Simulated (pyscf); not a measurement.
PySCF, gas phase, ωB97X-D3(BJ)/def2-SVP geometries.

**Question.** Estimate the classical barrier height and the reaction energy of `[ClH]` + `[SiH3][O][Hf]([Cl])([Cl])[Cl]` → `[Cl][Hf]([Cl])([Cl])[Cl]` + `[OH][SiH3]` at ωB97M-D3(BJ)/def2-TZVP. The step runs on the singlet surface, breaks Cl–H, Hf–O and forms Cl–Hf, H–O; take the separated reactants as zero.

**Answer.** ΔE‡ = 16.5 kJ/mol, ΔE = +9.0 kJ/mol. Zero-point energy shifts the barrier by +1.7 kJ/mol. It is a four-centre exchange, with an imaginary mode of 501i cm⁻¹. On the reactant side the descent ends in an adduct with a Cl–Hf contact, 24.7 kJ/mol under the separated species and 17.9 kJ/mol under the saddle at ωB97X-D3(BJ)/def2-TZVP. On the product side the descent ends in an adduct with a Hf–O contact, 76.7 kJ/mol under the separated species and 69.7 kJ/mol under the saddle at ωB97X-D3(BJ)/def2-TZVP. What is counted as formed (Cl–Hf) is already present as a longer contact in the reactant adduct; forming that adduct is a step of its own. What is counted as broken (Hf–O) persists as a longer contact in the product adduct; parting that adduct is a step of its own. At ωB97X-D3(BJ)/def2-TZVP the barrier from the zero used here is -6.8 kJ/mol. This is the saddle that the search found; another between the same sides may lie lower. Elements past Kr carry the def2 core potentials, without spin-orbit coupling.
